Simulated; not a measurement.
**CH6Si (singlet): trial inputs and their diagnosis at distance C1–H5 along a hydrogen transfer = 1.013 Å**

1 input is run for CH6Si (singlet) as typed; the log has to tell whether the result can be used and what must change.

The runs use an electronic-structure code, Gaussian basis; the settings change from run to run.

8 further runs of the same task are left out: 6 that didn't finish, 2 set aside as unsound or not needed.

## (1) The system

The geometry derives from fragments relaxed apart (PBE0/def2-TZVP) and kept rigid, so it is no stationary point. A hydrogen atom is moved between rigid fragments.

8 atoms, charge 0, spin multiplicity 1.

Atoms are counted from 1 here; the program's logs count them from 0.

Bond lengths: C1–H2 1.090 Å, C1–H3 1.090 Å, C1–H4 1.090 Å, C1–H5 1.013 Å, Si6–H7 1.526 Å, Si6–H8 1.526 Å. Angles: H2–C1–H3 109.5°, H2–C1–H4 109.5°, H2–C1–H5 109.5°, H3–C1–H4 109.5°, H3–C1–H5 109.5°, H4–C1–H5 109.5°, H7–Si6–H8 91.2°.

## (2) Input 1

in.yaml reads:

```yaml
crystal:
  periodic: [false, false, false]
  atoms:
    - {symbol: C, position_ang: [-2.113205, 0.038195, -0.000001]}
    - {symbol: H, position_ang: [-2.476410, 1.065495, -0.000001]}
    - {symbol: H, position_ang: [-2.476411, -0.475456, 0.889668]}
    - {symbol: H, position_ang: [-2.476410, -0.475456, -0.889669]}
    - {symbol: H, position_ang: [-1.100205, 0.038195, 0.000000]}
    - {symbol: Si, position_ang: [1.087795, 0.038195, 0.000000]}
    - {symbol: H, position_ang: [1.699975, -0.836090, 1.090013]}
    - {symbol: H, position_ang: [1.699976, -0.836089, -1.090012]}
basis:
  gaussian: {orbitals: STO-3G}
correlation: {method: sc_nevpt2, electrons: valence, active_space: {window: {electrons: 2, orbitals: 2}, states: [{multiplicity: 1, weights: [1, 1]}], root: 2}}
```

On the command line:

```bash
> dft run in.yaml --threads 1 --pin off --events-out ev --progress --plain --max-ram 2393MiB
```

The log of the run:

```text
Error: the active space averages no state 2, counted from zero
```

It took 0.03 s on 1 thread of Arm Neoverse V2, shared host.

Diagnosis: The run was refused. The root asked for lies beyond the states averaged. Cure: average more states or name a lower root.

## (3) How the runs ended

```csv
input,level,ended,cause,time
1,"NEVPT2(2,2)/STO-3G",refused,the root asked for lies beyond the states averaged,0.03 s
```

1 refused.
